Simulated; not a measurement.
Spin states of [SiH2]+, started from a rough parent molecule geometry. Each multiplicity (2, 4) was relaxed separately from this start (or a copy with other small noise):

```xyz
3

Si     0.0040     0.0152     0.6600
H     -0.0115    -1.1317    -0.3285
H      0.0075     1.1165    -0.3315
```

Charge 1. Energies are electronic, without zero-point terms. Only these multiplicities were tried. The multiplicity alone is fixed; the spatial state is the one that the search reached.

### Question
Which multiplicity is lowest with PBE0/def2-TZVP (unrestricted), and by how much?

### Answer
Doublet < quartet. The doublet lies lowest; the quartet follows 80.6 kcal/mol above it.

```csv
state,ΔE (kcal/mol),<S²>,point group,bonding,Hessian
doublet,0.0,0.75,C2v,"same bonds, bent, 120°",minimum
quartet,80.6,3.76,C2v,"same bonds, bent, 71°, with the ligands H···H only 1.90 Å apart",minimum
```

- doublet: distances Si1–H2 1.491 Å, Si1–H3 1.491 Å; angles at Si1 120°.
- quartet: distances Si1–H2 1.629 Å, Si1–H3 1.628 Å; angles at Si1 71°.
